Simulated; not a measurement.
We consider fcc Au, described by HSE06 (PAW).

An unreconstructed slab of the (110) face, relaxed under r²SCAN and not again under HSE06, has 8 atoms, two equal faces of 12.029 Å² each and an energy of -105216.4608 eV. A bulk cell of 2 atoms with the same orientation and in-plane k mesh has -26304.5107 eV. Energies are extrapolated to zero smearing.

Settings: plane-wave cutoff 500 eV, 6×8×1 k mesh (along the axes of the cell as run), Fermi–Dirac smearing 0.1 eV, scalar-relativistic PAW data made under PBE.

Worked out: γ = (E_slab − N E_bulk per atom)/2A = [-105216.4608 − 8 × (-26304.5107/2)]/(2 × 12.029) = 0.0658 eV/Å². With 16.022 J/m² per eV/Å² this is 1.05 J/m², or 0.79 eV per surface cell and face.

Note: exact exchange on metals is sensitive to the k mesh and can open a false gap; the run warned that the count of filled bands differs between k points; the run warned that its SCF threshold was loose for the stress; the run warned that its exchange threshold was loose for the stress.
